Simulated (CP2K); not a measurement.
# C4H6S (2,3-dihydrothiophene): BLYP-D3(BJ)/DZVP-MOLOPT-SR-GTH (core potential)

What is the energy change on altering one bond length of C4H6S (2,3-dihydrothiophene) at BLYP-D3(BJ)/DZVP-MOLOPT-SR-GTH (core potential)? 

The results are computed with CP2K 2026.2.

## (1) The structure to begin with

C4H6S has 11 atoms, charge 0, and is taken as a singlet. SMILES: `C1=CSCC1`. The coordinates come from a PBE0-D4/def2-TZVP relaxation. This is one conformer, not always the lowest.

Bond lengths: C1–C2 1.329 Å, C2–S3 1.749 Å, S3–C4 1.823 Å, C1–C5 1.500 Å, C4–C5 1.528 Å, C1–H6 1.083 Å, C2–H7 1.082 Å, C4–H8 1.089 Å, C4–H9 1.092 Å, C5–H10 1.099 Å, C5–H11 1.093 Å. Some angles: C1–C2–S3 115.0°, C2–C1–C5 114.2°, C2–S3–C4 90.3°, S3–C4–C5 106.7°, C1–C5–C4 106.3°, C1–C2–H7 126.2°, S3–C2–H7 118.7°, C2–C1–H6 123.2°, C5–C1–H6 122.4°, S3–C4–H8 109.2°.

## (2) A single-point energy at BLYP-D3(BJ)/DZVP-MOLOPT-SR-GTH (core potential)

gas.inp

```
&GLOBAL
   PROJECT gas
   RUN_TYPE ENERGY
   PRINT_LEVEL MEDIUM
&END GLOBAL

&FORCE_EVAL
   METHOD QS
   &DFT
      BASIS_SET_FILE_NAME BASIS_MOLOPT
      POTENTIAL_FILE_NAME GTH_POTENTIALS
      &QS
         METHOD GPW
         EPS_DEFAULT 1.0E-10
      &END QS
      &MGRID
         CUTOFF 400
         REL_CUTOFF 50
         NGRIDS 4
      &END MGRID
      &POISSON
         PERIODIC NONE
         POISSON_SOLVER MULTIPOLE
      &END POISSON
      &SCF
         SCF_GUESS ATOMIC
         EPS_SCF 1.0E-06
         MAX_SCF 150
         ADDED_MOS 5
         &DIAGONALIZATION
            ALGORITHM STANDARD
         &END DIAGONALIZATION
         &MIXING
            METHOD PULAY_MIXING
            ALPHA 0.4
            NBUFFER 4
         &END MIXING
      &END SCF
      &XC
         &XC_FUNCTIONAL BLYP
         &END XC_FUNCTIONAL
         &VDW_POTENTIAL
            POTENTIAL_TYPE PAIR_POTENTIAL
            &PAIR_POTENTIAL
               TYPE DFTD3(BJ)
               PARAMETER_FILE_NAME dftd3.dat
               REFERENCE_FUNCTIONAL BLYP
               R_CUTOFF 15
            &END PAIR_POTENTIAL
         &END VDW_POTENTIAL
      &END XC
      &PRINT
         &MOMENTS
            PERIODIC F
            REFERENCE COM
            MAX_MOMENT 1
         &END MOMENTS
         &MO ON
            ENERGIES T
            OCCUPATION_NUMBERS T
            NDIGITS 6
            &EACH
               QS_SCF 0
            &END EACH
            ADD_LAST NUMERIC
         &END MO
         &HIRSHFELD OFF
         &END HIRSHFELD
      &END PRINT
   &END DFT
   &SUBSYS
      &CELL
         ABC 10.8 11.1 9.9
         PERIODIC NONE
      &END CELL
      &COORD
         C      0.280500     1.058200    -0.374100
         C      1.266700     0.759000     0.465700
         S      1.220700    -0.865500     1.112000
         C     -0.478300    -1.076400     0.485100
         C     -0.649000    -0.083500    -0.663200
         H      0.197200     2.015800    -0.873100
         H      2.082600     1.409500     0.751800
         H     -0.623300    -2.113100     0.183800
         H     -1.164400    -0.846900     1.303500
         H     -0.374400    -0.543900    -1.622300
         H     -1.692700     0.229900    -0.748800
      &END COORD
      &TOPOLOGY
         &CENTER_COORDINATES
         &END CENTER_COORDINATES
      &END TOPOLOGY
      &KIND C
         BASIS_SET DZVP-MOLOPT-SR-GTH-q4
         POTENTIAL GTH-BLYP-q4
      &END KIND
      &KIND S
         BASIS_SET DZVP-MOLOPT-SR-GTH-q6
         POTENTIAL GTH-BLYP-q6
      &END KIND
      &KIND H
         BASIS_SET DZVP-MOLOPT-SR-GTH-q1
         POTENTIAL GTH-BLYP-q1
      &END KIND
   &END SUBSYS
&END FORCE_EVAL
```

Started as:

```bash
OMP_NUM_THREADS=1 cp2k.psmp -i gas.inp > gas.out 2>&1
```

What it wrote:

```text
CP2K| version string:                                       CP2K version 2026.2
 CP2K| Input file name                                                   gas.inp

 GLOBAL| Basis set file name                                        BASIS_MOLOPT
 GLOBAL| Potential file name                                      GTH_POTENTIALS
 GLOBAL| Coordinate file name                                      __STD_INPUT__
 GLOBAL| Method name                                                        CP2K
 GLOBAL| Project name                                                        gas
 GLOBAL| Run type                                                         ENERGY
 GLOBAL| FFT library                                                       FFTW3
 GLOBAL| Diagonalization library                                       ScaLAPACK
 GLOBAL| Global print level                                               MEDIUM
 GLOBAL| Total number of message passing processes                             1
 GLOBAL| Number of threads for this process                                    1
 GLOBAL| CPU model name                                                  UNKNOWN

 CELL| Volume [angstrom^3]:                                          1186.812000
 CELL| Vector a [angstrom]:      10.800     0.000     0.000   |a| =    10.800000
 CELL| Vector b [angstrom]:       0.000    11.100     0.000   |b| =    11.100000
 CELL| Vector c [angstrom]:       0.000     0.000     9.900   |c| =     9.900000
 CELL| Angle (b,c), alpha [degree]:                                    90.000000
 CELL| Angle (a,c), beta  [degree]:                                    90.000000
 CELL| Angle (a,b), gamma [degree]:                                    90.000000
 CELL| Numerically orthorhombic:                                             YES
 CELL| Periodicity                                                          NONE

 GENERATE|  Preliminary Number of Bonds generated:                             0
 GENERATE|  Achieved consistency in connectivity generation.

 PW_GRID| Information for grid number                                          1
 PW_GRID| Cutoff [a.u.]                                                     25.8
 PW_GRID| spherical cutoff:                                                   NO
 PW_GRID|   Bounds   1              0      49                Points:          50
 PW_GRID|   Bounds   2              0      49                Points:          50
 PW_GRID|   Bounds   3              0      49                Points:          50
 PW_GRID| Volume element (a.u.^3)  0.6407E-01     Volume (a.u.^3)      8009.0045
 PW_GRID| Grid span                                                    HALFSPACE

 DFT| Spin restricted Kohn-Sham (RKS) calculation                            RKS
 DFT| Multiplicity                                                             1
 DFT| Number of spin states                                                    1
 DFT| Charge                                                                   0
 DFT| Self-interaction correction (SIC)                                       NO
 DFT| Cutoffs: density                                              1.000000E-10
 DFT|          gradient                                             1.000000E-10
 DFT|          tau                                                  1.000000E-10
 DFT|          cutoff_smoothing_range                               0.000000E+00
 DFT| XC density smoothing                                                  NONE
 DFT| XC derivatives                                                          PW

 FUNCTIONAL| BECKE88:
 FUNCTIONAL| LYP:

 vdW POTENTIAL|                                                   Pair Potential
 vdW POTENTIAL|          DFT-D3 (Version 3.1)
 vdW POTENTIAL|          Potential Form: S. Grimme et al, JCP 132: 154104 (2010)
 vdW POTENTIAL|          BJ Damping: S. Grimme et al, JCC 32: 1456 (2011)
 vdW POTENTIAL|          Cutoff Radius [Bohr]:                             28.35
 vdW POTENTIAL|          s6 Scaling Factor:                               1.0000
 vdW POTENTIAL|          a1 Damping Factor:                               0.4298
 vdW POTENTIAL|          s8 Scaling Factor:                               2.6996
 vdW POTENTIAL|          a2 Damping Factor:                               4.2359
 vdW POTENTIAL|          Cutoff for CN calculation:                   0.1000E-05

 QS| Method:                                                                 GPW
 QS| Density plane wave grid type                        NON-SPHERICAL FULLSPACE
 QS| Number of grid levels:                                                    4
 QS| Density cutoff [a.u.]:                                                200.0
 QS| Multi grid cutoff [a.u.]: 1) grid level                               200.0
 QS|                           2) grid level                                66.7
 QS|                           3) grid level                                22.2
 QS|                           4) grid level                                 7.4
 QS| Grid level progression factor:                                          3.0
 QS| Relative density cutoff [a.u.]:                                        25.0
 QS| Interaction thresholds: eps_pgf_orb:                                1.0E-05
 QS|                         eps_filter_matrix:                          0.0E+00
 QS|                         eps_core_charge:                            1.0E-12
 QS|                         eps_rho_gspace:                             1.0E-10
 QS|                         eps_rho_rspace:                             1.0E-10
 QS|                         eps_gvg_rspace:                             1.0E-05
[... 141 lines left out ...]
  Step     Update method      Time    Convergence         Total energy    Change
[... 1 line left out ...]
  Decoupling Energy:                                               0.0000506744
[... 1 line left out ...]
  Decoupling Energy:                                               0.0000289569
[... 1 line left out ...]
  Decoupling Energy:                                               0.0000003228
[... 1 line left out ...]
  Decoupling Energy:                                               0.0000025778
[... 1 line left out ...]
  Decoupling Energy:                                               0.0000013091
[... 1 line left out ...]
  Decoupling Energy:                                               0.0000010270
[... 1 line left out ...]
  Decoupling Energy:                                               0.0000010065
[... 1 line left out ...]
  Decoupling Energy:                                               0.0000010034
[... 1 line left out ...]
  Decoupling Energy:                                               0.0000010080
[... 1 line left out ...]
  Decoupling Energy:                                               0.0000010307
[... 1 line left out ...]
  Decoupling Energy:                                               0.0000010363
[... 1 line left out ...]
  Decoupling Energy:                                               0.0000010345
[... 1 line left out ...]
  Decoupling Energy:                                               0.0000010346
[... 1 line left out ...]
  Decoupling Energy:                                               0.0000010336
[... 1 line left out ...]
  Decoupling Energy:                                               0.0000010320
[... 1 line left out ...]
  Decoupling Energy:                                               0.0000010307
[... 1 line left out ...]
  Decoupling Energy:                                               0.0000010301
[... 1 line left out ...]
  Decoupling Energy:                                               0.0000010294
[... 1 line left out ...]
  Decoupling Energy:                                               0.0000010288
[... 1 line left out ...]
  Decoupling Energy:                                               0.0000010286
[... 1 line left out ...]
  Decoupling Energy:                                               0.0000010281
[... 1 line left out ...]
  Decoupling Energy:                                               0.0000010276
[... 1 line left out ...]
  Decoupling Energy:                                               0.0000010275
[... 1 line left out ...]
  Decoupling Energy:                                               0.0000010274
[... 2 lines left out ...]
  *** SCF run converged in    24 steps ***

  Electronic density on regular grids:        -28.0000000000        0.0000000000
  Core density on regular grids:               27.9999999975       -0.0000000025
  Total charge density on r-space grids:       -0.0000000024
  Total charge density g-space grids:          -0.0000000024

  Overlap energy of the core charge distribution:               0.00000284390546
  Self energy of the core charge distribution:                -86.04635356478389
  Core Hamiltonian energy:                                     25.40719629052384
  Hartree energy:                                              35.56529785276607
  Exchange-correlation energy:                                -11.27030161492523
  Dispersion energy:                                           -0.02180247578033

  Total energy:                                               -36.36596066829406

 MO| EIGENVALUES AND OCCUPATION NUMBERS
 MO|
 MO|  Index      Eigenvalue [a.u.]        Eigenvalue [eV]             Occupation
 MO|      1              -0.767491             -20.884505               2.000000
 MO|      2              -0.648797             -17.654660               2.000000
 MO|      3              -0.643299             -17.505053               2.000000
[... 15 lines of this table left out ...]
 MO|     19               0.137187               3.733037               0.000000
 MO| Sum:                                                              28.000000
 MO| E(Fermi):           -0.158938 a.u.         -4.324915 eV
 MO| Band gap:            0.150193 a.u.          4.086963 eV

 !-----------------------------------------------------------------------------!
                     Mulliken Population Analysis

 #  Atom  Element  Kind  Atomic population                           Net charge
       1     C        1          4.025412                             -0.025412
       2     C        1          4.118472                             -0.118472
       3     S        2          5.872981                              0.127019
[... 7 lines of this table left out ...]
      11     H        3          0.926227                              0.073773
 # Total charge                             28.000000                 -0.000000

 !-----------------------------------------------------------------------------!

 ELECTRIC/MAGNETIC MOMENTS
  Reference Point [Bohr]             10.77044969     10.14770471     10.39244001
  Charges
    Electronic=    -28.00000000    Core=    28.00000000    Total=    -0.00000000
  Dipoles are based on the traditional operator.
  Dipole moment [Debye]
    X= -0.1019274E+01 Y=  0.2403919E+00 Z= -0.6608915E+00  Total=      1.2383394

 ENERGY| Total FORCE_EVAL ( QS ) energy [hartree]            -36.365960668294065

 MEMORY| Estimated peak process memory [MiB]                                1251

 -------------------------------------------------------------------------------
 ----                             MULTIGRID INFO                            ----
 -------------------------------------------------------------------------------
 count for grid        1:           6941          cutoff [a.u.]          200.00
 count for grid        2:           5709          cutoff [a.u.]           66.67
 count for grid        3:           2556          cutoff [a.u.]           22.22
 count for grid        4:            806          cutoff [a.u.]            7.41
 total gridlevel count  :          16012

 -------------------------------------------------------------------------------
 -                                                                             -
 -                                T I M I N G                                  -
 -                                                                             -
 -------------------------------------------------------------------------------
 SUBROUTINE                       CALLS  ASD         SELF TIME        TOTAL TIME
                                MAXIMUM       AVERAGE  MAXIMUM  AVERAGE  MAXIMUM
 CP2K                                 1  1.0    0.072    0.072   36.237   36.237
 qs_energies                          1  2.0    0.000    0.000   35.633   35.633
 scf_env_do_scf                       1  3.0    0.000    0.000   35.005   35.005
 scf_env_do_scf_inner_loop           24  4.0    0.002    0.002   35.004   35.004
 qs_ks_update_qs_env                 24  5.0    0.000    0.000   26.378   26.378
 rebuild_ks_matrix                   24  6.0    0.000    0.000   26.376   26.376
 qs_ks_build_kohn_sham_matrix        24  7.0    0.003    0.003   26.376   26.376
 fft_wrap_pw1pw2                    437 10.1    0.007    0.007   24.777   24.777
 fft_wrap_pw1pw2_200                290 11.4    2.403    2.403   24.165   24.165
 qs_vxc_create                       24  8.0    0.000    0.000   18.873   18.873
 xc_vxc_pw_create                    24  9.0    0.241    0.241   18.873   18.873
 fft3d_s                            438 12.1   13.552   13.552   13.560   13.560
 xc_pw_derive                       144 11.0    0.001    0.001   13.213   13.213
 xc_pw_divergence                    24 10.0    0.001    0.001    9.732    9.732
 xc_rho_set_and_dset_create          24 10.0    0.896    0.896    8.820    8.820
 -------------------------------------------------------------------------------

 -------------------------------------------------------------------------------
```

It took 37 s on 1 thread of Arm Neoverse V1, shared host; peak memory 1.3 GiB.

(Part 1 of 2 ends here.)
